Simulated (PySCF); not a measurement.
Method used: core-valence-separated Tamm–Dancoff BHandHLYP/aug-pcX-1 (pcseg-1 on H) in PySCF, non-relativistic, gas phase, PBE0-D3(BJ)/def2-SVP geometry. No empirical shift is added; at this level the pattern usually sits a few eV under experiment.

Main lines of an unknown, eV (oscillator strength): C K: 285.6 (0.008), 286.1 (0.037), 286.2 (0.009), 286.2 (0.044), 286.3 (0.010); F K: 686.0 (0.021), 686.9 (0.013), 687.3 (0.002), 687.8 (0.008), 688.3 (0.003). Listed: the first five lines at most of each edge with a tenth or more of its strongest line's intensity; roots within 0.03 eV on the same or equivalent atoms are summed. Only the lowest roots were sought, and the top ones are left out.

**Question.** Which candidate gives them?
A. `C=C=C(CF)C`
B. `C[C@@]12C[C@@H]1[C@H]2F`
C. `C/C=C1\C[C@H]1F`

**Answer.** B. 

- `C[C@@]12C[C@@H]1[C@H]2F`: C K: 285.6 (0.008), 286.1 (0.037), 286.2 (0.009), 286.2 (0.044), 286.3 (0.010); F K: 686.0 (0.021), 686.9 (0.013), 687.3 (0.002), 687.8 (0.008), 688.3 (0.003). First C line listed at 285.6 eV, hole on the methyl carbon; first F line listed at 686.0 eV, hole on the alkyl fluorine.
- `C=C=C(C)CF`: C K: 283.0 (0.066), 283.2 (0.056), 283.3 (0.063), 283.5 (0.059), 285.5 (0.009); F K: 685.0 (0.027), 686.5 (0.006), 688.0 (0.005). First C line listed at 283.0 eV, hole on the central carbon of cumulated double bonds; first F line listed at 685.0 eV, hole on the alkyl fluorine.
- `C/C=C1\C[C@H]1F`: C K: 282.8 (0.062), 282.9 (0.054), 285.3 (0.006), 285.6 (0.007), 286.1 (0.011); F K: 684.9 (0.025), 686.7 (0.006), 687.3 (0.003), 688.0 (0.004). First C line listed at 282.8 eV, hole on the alkene CH carbon (1s→π*); first F line listed at 684.9 eV, hole on the alkyl fluorine.

One conformer each; other structures than these candidates weren't tested.

Cost: 3 timed runs behind this (inputs of 13 atoms) needed 15 to 80 s of wall time each, on one thread (processor not recorded).
